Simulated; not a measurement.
C4H6O2 can be A, `CC(=O)CC=O`, or B, `O=CC1(O)CC1`.

Gas-phase electronic energies from the program, PBE0-D4/def2-TZVP geometries. CCSD(T)/CBS adds triple-zeta CCSD(T) − MP2 to the extrapolated MP2 energy (def2 sets, frozen cores). DFT in def2-TZVPP. B3LYP here is the variant with VWN-RPA as its local correlation; programs differ in this. One conformer a species, not always the lowest.

Question: Which is lower in electronic energy at CCSD(T)/CBS, and by how much? (Estimate.)

Answer: The calculation gave: A, by 17.3 kcal/mol.

Question: Give E(B) − E(A) in kcal/mol with HF/def2-TZVPP, B2PLYP, PBE0-D4, r2SCAN-D4, ωB97M-V, B3LYP-D4, CCSD(T)/def2-TZVPP. (Best estimate.)

Answer: the program gave: HF/def2-TZVPP 23.7, B2PLYP 19.2, PBE0-D4 14.3, r2SCAN-D4 16.1, ωB97M-V 16.6, B3LYP-D4 19.6, CCSD(T)/def2-TZVPP 17.9. None reverses the order clearly.

Largest T1 diagnostic: 0.015.

In def2-TZVPP, CCSD(T) changes the Hartree–Fock value by −5.9 kcal/mol (the triples alone add −0.3 kcal/mol) and MP2 changes it by −8.3 kcal/mol. From PBE to PBE0 (25 % exact exchange), in def2-TZVPP and without D4, E(B) − E(A) moves by −1.6 kcal/mol.

Wall-clock times of runs on species here (12 atoms): r2SCAN-D4/def2-TZVPP single point (2 runs), 2.6 to 3.9 s each; PBE0-D4/def2-TZVP vibrational analysis, 1.9 min. They ran on 4 threads of Intel Xeon 6975P-C or Intel Xeon Platinum 8488C. The hosts were shared, and the program was a development build.
